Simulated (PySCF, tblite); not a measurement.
# NClO: protonation

What do calculations give for the protonation of NClO (`O=NCl`)?

Programs: tblite 0.8.0 and PySCF 2.14.0, with routines of our own; each step states its level. All values are computed. Atoms count from 0.

## Step 1: The system as given

3 atoms, charge 0, multiplicity 1; geometry from: start built from the parent or by distance geometry.

## Step 2: Relaxing the molecule with GFN2-xTB

The job: settings as JSON, then the geometry in Å.

```
{"job": {"kind": "relax", "xc": "GFN2-xTB", "basis": "xTB"}, "charge": 0, "multiplicity": 1}
O     -1.144400    -0.285700    -0.005300
N     -0.234600     0.451000    -0.023000
Cl     1.402000    -0.170400     0.003200
```

Run with:

```
> OMP_NUM_THREADS=1 python redox_run.py task.json out
```

This one command runs all jobs of the session in turn.

What it wrote:

```text
step      E/eV     max force
  0    -310.77888    1.031
  1    -310.79846    0.656
  2    -310.81245    0.141
  3    -310.81253    0.164
  4    -310.81271    0.044
  5    -310.81279    0.024
  6    -310.81281    0.011
  7    -310.81281    0.001
```

Relaxation path:

| step | energy from step 0 (eV) | largest force (eV/Å) |
| --- | --- | --- |
| 0 | 0.0000 | 1.0306 |
| 1 | -0.0196 | 0.6556 |
| 2 | -0.0336 | 0.1409 |
| 3 | -0.0336 | 0.1643 |
| 4 | -0.0338 | 0.0442 |
| 5 | -0.0339 | 0.0238 |
| 6 | -0.0339 | 0.0114 |
| 7 | -0.0339 | 0.0014 |

Distances of close pairs at the start and the end, largest changes first:

| bond | before (Å) | after (Å) | change (Å) |
| --- | --- | --- | --- |
| N1–Cl2 | 1.751 | 1.793 | +0.042 |
| O0–N1 | 1.171 | 1.163 | -0.008 |

The end geometry stands in the next job.

## Step 3: Harmonic vibrations with GFN2-xTB

The job: settings as JSON, then the geometry in Å.

```
{"job": {"kind": "ir", "xc": "GFN2-xTB", "basis": "xTB"}, "charge": 0, "multiplicity": 1}
O     -1.119576    -0.299424    -0.004755
N     -0.259392     0.483450    -0.024100
Cl     1.401930    -0.189102     0.003749
```

What it wrote:

```text
mode    cm-1     km/mol
  1     440.7     27.33
  2     650.8    102.72
  3    1711.4    640.41
ZPE 16.766  H(298)-E 27.752  G(298)-E -49.181 kJ/mol  S 258.03 J/(mol K)
```

Which atoms move in the most intense modes:

| cm⁻¹ | km/mol | atoms |
| --- | --- | --- |
| 441 | 27.3 | Cl2 44 %, O0 38 %, N1 18 % |
| 651 | 102.7 | N1 74 %, O0 18 % |
| 1711 | 640.4 | N1 52 %, O0 48 % |

## Step 4: Optimising the geometry at PBE0-D3(BJ)/def2-SVP

The job: settings as JSON, then the geometry in Å.

```
{"job": {"xc": "PBE0", "basis": "def2-SVP", "d3": "d3bj", "grid": 1, "kind": "geom"}, "charge": 0, "multiplicity": 1}
O     -1.119576    -0.299424    -0.004755
N     -0.259392     0.483450    -0.024100
Cl     1.401930    -0.189102     0.003749
```

What it wrote:

```text
step   0  E = -589.54576026  max force = 0.049515
step   1  E = -589.55041337  max force = 0.012643
step   2  E = -589.55077698  max force = 0.006400
step   3  E = -589.55086041  max force = 0.003721
step   4  E = -589.55087007  max force = 0.000710
step   5  E = -589.55087087  max force = 0.000147
optimisation converged
```

Wall time 2.7 s (1 thread of Arm Neoverse V2, shared host).

The steps of the relaxation:

| step | energy from step 0 (eV) | largest force component (eV/Å) |
| --- | --- | --- |
| 0 | 0.0000 | 2.5462 |
| 1 | -0.1266 | 0.6501 |
| 2 | -0.1365 | 0.3291 |
| 3 | -0.1388 | 0.1913 |
| 4 | -0.1390 | 0.0365 |
| 5 | -0.1391 | 0.0076 |

Distances of close pairs at the start and the end, largest changes first:

| bond | before (Å) | after (Å) | change (Å) |
| --- | --- | --- | --- |
| N1–Cl2 | 1.793 | 1.961 | +0.169 |
| O0–N1 | 1.163 | 1.130 | -0.033 |

The end geometry stands in the next job.

| at the end point | value |
| --- | --- |
| point group (found at 0.08 Å tolerance) | Cs |
| rotational constants (GHz, main isotopes) | 89.378, 5.783, 5.431 |
| dipole moment (D) | 1.67 |

## Step 5: Harmonic vibrations (NClO): PBE0-D3(BJ)/def2-SVP

The job: settings as JSON, then the geometry in Å.

```
{"job": {"xc": "PBE0", "basis": "def2-SVP", "d3": "d3bj", "grid": 2, "kind": "hessian"}, "charge": 0, "multiplicity": 1}
O      0.247071     1.013583     0.549056
N     -0.508799     0.289020     0.123346
Cl     0.286802    -1.305188    -0.696201
```

What it wrote:

```text
coarse grid: 3776 points
cycle   1  E = -589.3394338722  dE =  4.188e-01  |g| = 7.618e-01  |ddm| = 2.119e+00
cycle   2  E = -587.7894193878  dE =  1.550e+00  |g| = 2.435e+00  |ddm| = 2.657e+00
cycle   3  E = -589.3170512091  dE = -1.528e+00  |g| = 9.096e-01  |ddm| = 2.440e+00
cycle   4  E = -589.4778019626  dE = -1.608e-01  |g| = 1.817e-01  |ddm| = 8.309e-01
cycle   5  E = -589.4858533958  dE = -8.051e-03  |g| = 3.120e-02  |ddm| = 1.479e-01
cycle   6  E = -589.4861654740  dE = -3.121e-04  |g| = 6.457e-03  |ddm| = 3.322e-02
cycle   7  E = -589.4861822073  dE = -1.673e-05  |g| = 1.531e-03  |ddm| = 1.113e-02
cycle   8  E = -589.4861830196  dE = -8.123e-07  |g| = 3.833e-04  |ddm| = 2.229e-03
final grid: 33952 points
cycle   9  E = -589.5508613393  dE =  1.852e-05  |g| = 1.252e-02  |ddm| = 1.285e-02
cycle  10  E = -589.5507026122  dE =  1.587e-04  |g| = 3.141e-02  |ddm| = 2.799e-02
cycle  11  E = -589.5508898200  dE = -1.872e-04  |g| = 1.414e-03  |ddm| = 2.139e-02
cycle  12  E = -589.5508904336  dE = -6.135e-07  |g| = 1.605e-04  |ddm| = 1.784e-03
cycle  13  E = -589.5508904400  dE = -6.495e-09  |g| = 2.328e-05  |ddm| = 2.114e-04
cycle  14  E = -589.5508904402  dE = -1.693e-10  |g| = 9.109e-06  |ddm| = 3.830e-05
cycle  15  E = -589.5508904402  dE = -2.365e-11  |g| = 1.012e-06  |ddm| = 1.319e-05
converged SCF energy = -589.5508904402

mode    cm-1
  1     349.2
  2     636.6
  3    2018.9
ZPE 17.972  H(298)-E 29.210  G(298)-E -48.492 kJ/mol  S 260.61 J/(mol K)
```

Run time: 4.8 s. Hardware: 1 thread of Arm Neoverse V2, shared host; peak memory 0.56 GiB.

Zero-point energy 17.97 kJ/mol (xTB gave 16.77).

## Step 6: Single point (NClO): wB97X-D3(BJ)/def2-TZVP

Geometry: PBE0-D3(BJ)/def2-SVP.

The job: settings as JSON, then the geometry in Å.

```
{"job": {"kind": "sp", "xc": "wB97X", "basis": "def2-TZVP", "d3": "d3bj", "grid": 2}, "charge": 0, "multiplicity": 1}
O      0.247071     1.013583     0.549056
N     -0.508799     0.289020     0.123346
Cl     0.286802    -1.305188    -0.696201
```

What it wrote:

```text
coarse grid: 3776 points
cycle   1  E = -590.0130476339  dE =  3.662e-01  |g| = 8.220e-01  |ddm| = 1.619e+00
cycle   2  E = -589.8405773398  dE =  1.725e-01  |g| = 1.327e+00  |ddm| = 1.191e+00
cycle   3  E = -590.1787687078  dE = -3.382e-01  |g| = 6.010e-02  |ddm| = 6.762e-01
cycle   4  E = -590.1796404997  dE = -8.718e-04  |g| = 3.351e-02  |ddm| = 6.691e-02
cycle   5  E = -590.1799384155  dE = -2.979e-04  |g| = 1.802e-02  |ddm| = 3.127e-02
cycle   6  E = -590.1800784321  dE = -1.400e-04  |g| = 5.891e-03  |ddm| = 2.155e-02
cycle   7  E = -590.1801366257  dE = -5.819e-05  |g| = 2.277e-03  |ddm| = 1.947e-02
cycle   8  E = -590.1801458498  dE = -9.224e-06  |g| = 6.002e-04  |ddm| = 8.676e-03
final grid: 33952 points
cycle   9  E = -590.1763712530  dE = -1.405e-05  |g| = 7.649e-03  |ddm| = 1.618e-02
cycle  10  E = -590.1763614805  dE =  9.773e-06  |g| = 1.039e-02  |ddm| = 8.156e-03
cycle  11  E = -590.1763789990  dE = -1.752e-05  |g| = 1.302e-03  |ddm| = 5.164e-03
cycle  12  E = -590.1763792476  dE = -2.486e-07  |g| = 3.079e-04  |ddm| = 6.534e-04
cycle  13  E = -590.1763792785  dE = -3.089e-08  |g| = 9.281e-05  |ddm| = 2.704e-04
cycle  14  E = -590.1763792900  dE = -1.154e-08  |g| = 4.061e-05  |ddm| = 2.206e-04
cycle  15  E = -590.1763792937  dE = -3.648e-09  |g| = 1.492e-05  |ddm| = 1.684e-04
converged SCF energy = -590.1763792937
```

Wall time 1.2 s (1 thread of Arm Neoverse V2, shared host).

## Step 7: Geometry optimisation with GFN2-xTB

This step treats ClHNO+, `O=[NH+]Cl`.

The job: settings as JSON, then the geometry in Å.

```
{"job": {"kind": "relax", "xc": "GFN2-xTB", "basis": "xTB"}, "charge": 1, "multiplicity": 1}
O      0.263300     1.007500     0.543800
N     -0.519500     0.297700     0.100300
Cl     0.304300    -1.312800    -0.693000
H     -1.521600     0.161500    -0.098800
```

What it wrote:

```text
step      E/eV     max force
  0    -309.99661    4.438
  1    -310.32437    3.149
  2    -310.33888    4.830
  3    -310.60508    0.865
  4    -310.62151    0.508
  5    -310.62845    0.166
  6    -310.62906    0.118
  7    -310.62982    0.066
  8    -310.62992    0.034
  9    -310.62997    0.024
 10    -310.63001    0.021
 11    -310.63002    0.013
 12    -310.63003    0.004
```

The steps of the relaxation:

| step | energy from step 0 (eV) | largest force (eV/Å) |
| --- | --- | --- |
| 0 | 0.0000 | 4.4384 |
| 1 | -0.3278 | 3.1491 |
| 2 | -0.3423 | 4.8300 |
| 3 | -0.6085 | 0.8647 |
| 4 | -0.6249 | 0.5076 |
| 5 | -0.6318 | 0.1657 |
| 6 | -0.6325 | 0.1178 |
| 7 | -0.6332 | 0.0664 |
| 8 | -0.6333 | 0.0341 |
| 9 | -0.6334 | 0.0237 |
| 10 | -0.6334 | 0.0210 |
| 11 | -0.6334 | 0.0125 |
| 12 | -0.6334 | 0.0036 |

Distances of close pairs at the start and the end, largest changes first:

| bond | before (Å) | after (Å) | change (Å) |
| --- | --- | --- | --- |
| N1–Cl2 | 1.975 | 1.710 | -0.265 |
| N1–H3 | 1.031 | 1.055 | +0.025 |
| O0–N1 | 1.146 | 1.159 | +0.013 |

The final coordinates are the input of the step that follows.

## Step 8: Infrared spectrum with GFN2-xTB

The job: settings as JSON, then the geometry in Å.

```
{"job": {"kind": "ir", "xc": "GFN2-xTB", "basis": "xTB"}, "charge": 1, "multiplicity": 1}
O      0.178855     1.010997     0.542134
N     -0.429586     0.169911     0.026919
Cl     0.257494    -1.240232    -0.654897
H     -1.480362     0.213157    -0.061817
```

What it wrote:

```text
mode    cm-1     km/mol
  1     478.4      4.89
  2     694.1     90.14
  3     843.4     92.04
  4    1266.6      1.60
  5    1703.5    253.73
  6    2830.9    111.53
ZPE 46.755  H(298)-E 57.819  G(298)-E -19.449 kJ/mol  S 259.16 J/(mol K)
```

Which atoms move in the most intense modes:

| cm⁻¹ | km/mol | atoms |
| --- | --- | --- |
| 478 | 4.9 | O0 48 %, Cl2 35 %, N1 16 % |
| 694 | 90.1 | N1 69 %, Cl2 18 % |
| 843 | 92.0 | H3 63 %, N1 32 % |
| 1267 | 1.6 | H3 90 % |
| 1704 | 253.7 | N1 49 %, O0 49 % |
| 2831 | 111.5 | H3 93 % |

## Step 9: Relaxing the molecule at PBE0-D3(BJ)/def2-SVP

This step treats ClHNO+, `O=[NH+]Cl`.

The job: settings as JSON, then the geometry in Å.

```
{"job": {"xc": "PBE0", "basis": "def2-SVP", "d3": "d3bj", "grid": 1, "kind": "geom"}, "charge": 1, "multiplicity": 1}
O      0.178855     1.010997     0.542134
N     -0.429586     0.169911     0.026919
Cl     0.257494    -1.240232    -0.654897
H     -1.480362     0.213157    -0.061817
```

What it wrote:

```text
step   0  E = -589.79261880  max force = 0.013888
step   1  E = -589.79266775  max force = 0.007761
step   2  E = -589.79292648  max force = 0.003733
step   3  E = -589.79296603  max force = 0.002006
step   4  E = -589.79293403  max force = 0.002763
step   5  E = -589.79296624  max force = 0.001180
step   6  E = -589.79297118  max force = 0.000245
optimisation converged
```

Run time: 3.6 s. Hardware: 1 thread of Arm Neoverse V2, shared host.

Relaxation path:

| step | energy from step 0 (eV) | largest force component (eV/Å) |
| --- | --- | --- |
| 0 | 0.0000 | 0.7141 |
| 1 | -0.0013 | 0.3991 |
| 2 | -0.0084 | 0.1920 |
| 3 | -0.0094 | 0.1032 |
| 4 | -0.0086 | 0.1421 |
| 5 | -0.0095 | 0.0607 |
| 6 | -0.0096 | 0.0126 |

Close pairs (by a distance rule), those that changed most:

| bond | before (Å) | after (Å) | change (Å) |
| --- | --- | --- | --- |
| N1–Cl2 | 1.710 | 1.684 | -0.026 |
| O0–N1 | 1.159 | 1.155 | -0.004 |
| N1–H3 | 1.055 | 1.056 | +0.001 |

The next job starts from the end point, and lists it.

| at the end point | value |
| --- | --- |
| point group (found at 0.08 Å tolerance) | Cs |
| rotational constants (GHz, main isotopes) | 82.107, 6.494, 6.018 |

## Step 10: Harmonic vibrations (ClHNO+): PBE0-D3(BJ)/def2-SVP

The job: settings as JSON, then the geometry in Å.

```
{"job": {"xc": "PBE0", "basis": "def2-SVP", "d3": "d3bj", "grid": 2, "kind": "hessian"}, "charge": 1, "multiplicity": 1}
O      0.166692     1.012358     0.543128
N     -0.423045     0.164692     0.025706
Cl     0.257500    -1.220900    -0.648285
H     -1.474746     0.197684    -0.068210
```

What it wrote:

```text
coarse grid: 4392 points
cycle   1  E = -589.5189635514  dE =  1.104e+00  |g| = 9.789e-01  |ddm| = 2.272e+00
cycle   2  E = -588.9256627069  dE =  5.933e-01  |g| = 2.075e+00  |ddm| = 1.994e+00
cycle   3  E = -589.7008184007  dE = -7.752e-01  |g| = 3.287e-01  |ddm| = 1.369e+00
cycle   4  E = -589.7201787287  dE = -1.936e-02  |g| = 1.961e-01  |ddm| = 4.990e-01
cycle   5  E = -589.7295533406  dE = -9.375e-03  |g| = 1.258e-02  |ddm| = 1.907e-01
cycle   6  E = -589.7295829966  dE = -2.966e-05  |g| = 3.722e-03  |ddm| = 1.393e-02
cycle   7  E = -589.7295872123  dE = -4.216e-06  |g| = 6.415e-04  |ddm| = 5.907e-03
final grid: 39320 points
cycle   8  E = -589.7929462185  dE =  1.027e-05  |g| = 1.134e-02  |ddm| = 1.284e-02
cycle   9  E = -589.7928159843  dE =  1.302e-04  |g| = 2.828e-02  |ddm| = 2.611e-02
cycle  10  E = -589.7929699748  dE = -1.540e-04  |g| = 1.339e-03  |ddm| = 1.983e-02
cycle  11  E = -589.7929704382  dE = -4.634e-07  |g| = 2.099e-04  |ddm| = 1.498e-03
cycle  12  E = -589.7929704502  dE = -1.197e-08  |g| = 4.050e-05  |ddm| = 2.917e-04
cycle  13  E = -589.7929704506  dE = -3.737e-10  |g| = 1.464e-05  |ddm| = 4.899e-05
cycle  14  E = -589.7929704506  dE = -5.411e-11  |g| = 1.585e-06  |ddm| = 1.579e-05
converged SCF energy = -589.7929704506

mode    cm-1
  1     514.3
  2     805.9
  3     959.3
  4    1469.9
  5    1875.5
  6    3188.2
ZPE 52.714  H(298)-E 63.523  G(298)-E -13.307 kJ/mol  S 257.69 J/(mol K)
```

Wall time 7.5 s (1 thread of Arm Neoverse V2, shared host); peak memory 0.67 GiB.

Zero-point energy 52.71 kJ/mol (xTB gave 46.76).

## Step 11: Single point (ClHNO+): wB97X-D3(BJ)/def2-TZVP

Geometry: PBE0-D3(BJ)/def2-SVP.

The job: settings as JSON, then the geometry in Å.

```
{"job": {"kind": "sp", "xc": "wB97X", "basis": "def2-TZVP", "d3": "d3bj", "grid": 2}, "charge": 1, "multiplicity": 1}
O      0.166692     1.012358     0.543128
N     -0.423045     0.164692     0.025706
Cl     0.257500    -1.220900    -0.648285
H     -1.474746     0.197684    -0.068210
```

What it wrote:

```text
coarse grid: 4392 points
cycle   1  E = -590.1347423465  dE =  1.190e+00  |g| = 1.132e+00  |ddm| = 1.664e+00
cycle   2  E = -589.9166299679  dE =  2.181e-01  |g| = 1.773e+00  |ddm| = 1.224e+00
cycle   3  E = -590.4178661247  dE = -5.012e-01  |g| = 1.702e-01  |ddm| = 6.639e-01
cycle   4  E = -590.4214323204  dE = -3.566e-03  |g| = 1.240e-01  |ddm| = 1.507e-01
cycle   5  E = -590.4243003089  dE = -2.868e-03  |g| = 1.569e-02  |ddm| = 7.312e-02
cycle   6  E = -590.4244005500  dE = -1.002e-04  |g| = 5.736e-03  |ddm| = 1.810e-02
cycle   7  E = -590.4244332125  dE = -3.266e-05  |g| = 2.117e-03  |ddm| = 1.282e-02
cycle   8  E = -590.4244386500  dE = -5.437e-06  |g| = 5.548e-04  |ddm| = 5.859e-03
final grid: 39320 points
cycle   9  E = -590.4196080267  dE = -1.832e-05  |g| = 7.370e-03  |ddm| = 1.717e-02
cycle  10  E = -590.4195999494  dE =  8.077e-06  |g| = 9.744e-03  |ddm| = 7.623e-03
cycle  11  E = -590.4196152958  dE = -1.535e-05  |g| = 1.148e-03  |ddm| = 4.698e-03
cycle  12  E = -590.4196154815  dE = -1.857e-07  |g| = 2.701e-04  |ddm| = 5.682e-04
cycle  13  E = -590.4196154980  dE = -1.655e-08  |g| = 9.136e-05  |ddm| = 1.899e-04
cycle  14  E = -590.4196155016  dE = -3.554e-09  |g| = 3.059e-05  |ddm| = 1.032e-04
converged SCF energy = -590.4196155016
```

It took 1.3 s on 1 thread of Arm Neoverse V2, shared host; peak memory 0.41 GiB.

## Step 12: Protonation: wB97X-D3(BJ)/def2-TZVP

This step combines the energies above: geometries from PBE0-D3(BJ)/def2-SVP, zero-point and thermal terms from PBE0-D3(BJ)/def2-SVP.

The job: settings as JSON, then the geometry in Å.

```
{"job": {"kind": "pa", "geom": {"xc": "PBE0", "basis": "def2-SVP", "d3": "d3bj", "grid": 1}, "hess": 1, "level": {"xc": "wB97X", "basis": "def2-TZVP", "d3": "d3bj"}}, "charge": 0, "multiplicity": 1}
O      0.247071     1.013583     0.549056
N     -0.508799     0.289020     0.123346
Cl     0.286802    -1.305188    -0.696201
```

Output (the driver's rows laid out field by field):

```text
protonation site by site, wB97X-D3(BJ)/def2-TZVP // PBE0-D3(BJ)/def2-SVP

row 1
  formula                 ClHNO
  charge                  1
  multiplicity            1
  smiles                  O=[NH+]Cl
  kept                    yes
  pieces                  1
  point_group             Cs
  atom                    1
  element                 N
  electronic              638.62
  enthalpy                610.5
  free_energy             577.14
  share_gas               1.0
```

It took 22 s on 1 thread of Arm Neoverse V2, shared host; peak memory 0.41 GiB.

Energy given off on adding a proton (kJ/mol, gas phase, 298 K for the thermal columns):

| site | product | electronic | enthalpy | free energy |
| --- | --- | --- | --- | --- |
| N1 | O=[NH+]Cl | 638.6 | 610.5 | 577.1 |

## Step 13: Single point (NClO): wavefunction

Geometry: PBE0-D3(BJ)/def2-SVP.

The job: settings as JSON, then the geometry in Å.

```
{"job": {"kind": "sp", "xc": "CCSD(T)", "basis": "ma-def2-TZVP", "grid": 2}, "charge": 0, "multiplicity": 1}
O      0.247071     1.013583     0.549056
N     -0.508799     0.289020     0.123346
Cl     0.286802    -1.305188    -0.696201
```

Level: wavefunction single point, frozen core, gas phase.

What it wrote:

```text
final grid: 33952 points
cycle   1  E = -588.6048136822  dE =  3.754e-01  |g| = 8.024e-01  |ddm| = 1.557e+00
cycle   2  E = -588.6581817409  dE = -5.337e-02  |g| = 7.270e-01  |ddm| = 9.355e-01
cycle   3  E = -588.7629540878  dE = -1.048e-01  |g| = 6.848e-02  |ddm| = 3.980e-01
cycle   4  E = -588.7650951104  dE = -2.141e-03  |g| = 3.915e-02  |ddm| = 7.930e-02
cycle   5  E = -588.7660446822  dE = -9.496e-04  |g| = 2.204e-02  |ddm| = 5.484e-02
cycle   6  E = -588.7665410515  dE = -4.964e-04  |g| = 1.040e-02  |ddm| = 4.428e-02
cycle   7  E = -588.7667035577  dE = -1.625e-04  |g| = 3.587e-03  |ddm| = 3.543e-02
cycle   8  E = -588.7667128728  dE = -9.315e-06  |g| = 8.752e-04  |ddm| = 8.076e-03
cycle   9  E = -588.7667133387  dE = -4.658e-07  |g| = 2.840e-04  |ddm| = 1.540e-03
cycle  10  E = -588.7667133938  dE = -5.518e-08  |g| = 1.198e-04  |ddm| = 4.619e-04
cycle  11  E = -588.7667134039  dE = -1.003e-08  |g| = 3.329e-05  |ddm| = 2.312e-04
cycle  12  E = -588.7667134050  dE = -1.080e-09  |g| = 8.993e-06  |ddm| = 6.533e-05
converged SCF energy = -588.7667134050
E(HF, exact integrals) = -588.7668512501
E(MP2) = -589.3966210636
E(CCSD) = -589.4046710505
E(CCSD(T)) = -589.4403524107
T1 diagnostic = 0.0213
```

It took 41 s on 1 thread of Arm Neoverse V2, shared host; peak memory 0.9 GiB.

## Step 14: Single point (ClHNO+): wavefunction

Geometry: PBE0-D3(BJ)/def2-SVP.

The job: settings as JSON, then the geometry in Å.

```
{"job": {"kind": "sp", "xc": "CCSD(T)", "basis": "ma-def2-TZVP", "grid": 2}, "charge": 1, "multiplicity": 1}
O      0.166692     1.012358     0.543128
N     -0.423045     0.164692     0.025706
Cl     0.257500    -1.220900    -0.648285
H     -1.474746     0.197684    -0.068210
```

With the program's defaults for keys left out, this is: wavefunction single point, frozen core, gas phase.

What it wrote:

```text
final grid: 39320 points
cycle   1  E = -588.7125533297  dE =  1.267e+00  |g| = 1.100e+00  |ddm| = 1.580e+00
cycle   2  E = -588.8133147716  dE = -1.008e-01  |g| = 1.070e+00  |ddm| = 1.017e+00
cycle   3  E = -589.0043975493  dE = -1.911e-01  |g| = 1.046e-01  |ddm| = 4.468e-01
cycle   4  E = -589.0088771854  dE = -4.480e-03  |g| = 6.749e-02  |ddm| = 1.116e-01
cycle   5  E = -589.0107036134  dE = -1.826e-03  |g| = 2.578e-02  |ddm| = 6.637e-02
cycle   6  E = -589.0114748300  dE = -7.712e-04  |g| = 1.379e-02  |ddm| = 5.573e-02
cycle   7  E = -589.0116346015  dE = -1.598e-04  |g| = 4.615e-03  |ddm| = 3.062e-02
cycle   8  E = -589.0116465787  dE = -1.198e-05  |g| = 9.226e-04  |ddm| = 8.334e-03
cycle   9  E = -589.0116471683  dE = -5.896e-07  |g| = 2.604e-04  |ddm| = 2.003e-03
cycle  10  E = -589.0116472173  dE = -4.903e-08  |g| = 7.939e-05  |ddm| = 5.403e-04
cycle  11  E = -589.0116472226  dE = -5.279e-09  |g| = 2.927e-05  |ddm| = 1.627e-04
converged SCF energy = -589.0116472226
E(HF, exact integrals) = -589.0117658502
E(MP2) = -589.6270721467
E(CCSD) = -589.6458374345
E(CCSD(T)) = -589.6774518058
T1 diagnostic = 0.0237
```

Wall time 54 s (1 thread of Arm Neoverse V2, shared host); peak memory 1.1 GiB.

## Step 15: Protonation: CCSD(T)/ma-def2-TZVP

This step combines the energies above: geometries from PBE0-D3(BJ)/def2-SVP, zero-point and thermal terms from PBE0-D3(BJ)/def2-SVP.

The job: settings as JSON, then the geometry in Å.

```
{"job": {"kind": "pa", "geom": {"xc": "PBE0", "basis": "def2-SVP", "d3": "d3bj", "grid": 1}, "hess": 1, "level": {"xc": "CCSD(T)", "basis": "ma-def2-TZVP"}}, "charge": 0, "multiplicity": 1}
O      0.247071     1.013583     0.549056
N     -0.508799     0.289020     0.123346
Cl     0.286802    -1.305188    -0.696201
```

Output (the driver's rows laid out field by field):

```text
protonation site by site, CCSD(T)/ma-def2-TZVP // PBE0-D3(BJ)/def2-SVP

row 1
  formula                 ClHNO
  charge                  1
  multiplicity            1
  smiles                  O=[NH+]Cl
  kept                    yes
  pieces                  1
  point_group             Cs
  atom                    1
  element                 N
  electronic              622.5
  enthalpy                594.39
  free_energy             561.03
  share_gas               1.0
```

Run time: 95 s. Hardware: 1 thread of Arm Neoverse V2, shared host; peak memory 1.1 GiB.

Energy given off on adding a proton (kJ/mol, gas phase, 298 K for the thermal columns):

| site | product | electronic | enthalpy | free energy |
| --- | --- | --- | --- | --- |
| N1 | O=[NH+]Cl | 622.5 | 594.4 | 561.0 |

(Continued in part 2 of 2.)
